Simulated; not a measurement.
`OCSP`. Total charge 0; spin multiplicity 1. Geometry: relaxed with PBE0-D4/def2-TZVP. It is one conformer, not always the lowest.

```xyz
9

O    -0.942    1.311    0.289
C    -1.080    0.068   -0.312
S    -0.407   -1.342    0.639
P     1.665   -1.053    0.567
H    -0.007    1.536    0.319
H    -0.632    0.031   -1.311
H    -2.149   -0.138   -0.389
H     1.750    0.300    1.007
H     1.802   -0.713   -0.809
```

(1) What is the dipole moment at ωB97M-V/def2-TZVPP? (An estimate is asked.)

(2) And with PBE, r2SCAN, B3LYP? (Best estimate.)

(3) Give the Mulliken charges with ωB97M-V, r2SCAN, B3LYP in def2-TZVPP. (Estimate.)

## Answers

(1) Computed: 1.89 D, with components (0.97, 0.75, -1.44) D in this frame, pointing from negative to positive charge.

(2) The calculation gave: PBE 1.86 D, r2SCAN 1.96 D, B3LYP 1.88 D.

(3) The program gave:
```json
{"atom": "O1", "ωB97M-V": "-0.30", "r2SCAN": "-0.33", "B3LYP": "-0.31"}
{"atom": "C2", "ωB97M-V": "-0.08", "r2SCAN": "0.11", "B3LYP": "0.00"}
{"atom": "S3", "ωB97M-V": "-0.11", "r2SCAN": "-0.16", "B3LYP": "-0.15"}
{"atom": "P4", "ωB97M-V": "-0.06", "r2SCAN": "0.03", "B3LYP": "0.01"}
{"atom": "H5", "ωB97M-V": "0.18", "r2SCAN": "0.20", "B3LYP": "0.18"}
{"atom": "H6", "ωB97M-V": "0.14", "r2SCAN": "0.07", "B3LYP": "0.11"}
{"atom": "H7", "ωB97M-V": "0.13", "r2SCAN": "0.07", "B3LYP": "0.12"}
{"atom": "H8", "ωB97M-V": "0.04", "r2SCAN": "0.00", "B3LYP": "0.01"}
{"atom": "H9", "ωB97M-V": "0.06", "r2SCAN": "0.01", "B3LYP": "0.02"}
```

B3LYP here is the variant with VWN-RPA as its local correlation; programs differ in this.

Wall-clock times of runs on this molecule (9 atoms): PBE0-D4/def2-TZVPP single point, 7 s; B97M-V/def2-TZVPP single point, 17 s; wB97M-V/def2-TZVPP single point, 21 s; PBE0-D4/def2-TZVP relaxation, 86 s; PBE0-D4/def2-TZVP vibrational analysis, 4.5 min. They ran on 2 threads of Intel Xeon Platinum 8259CL. The hosts were shared, and the program was a development build.
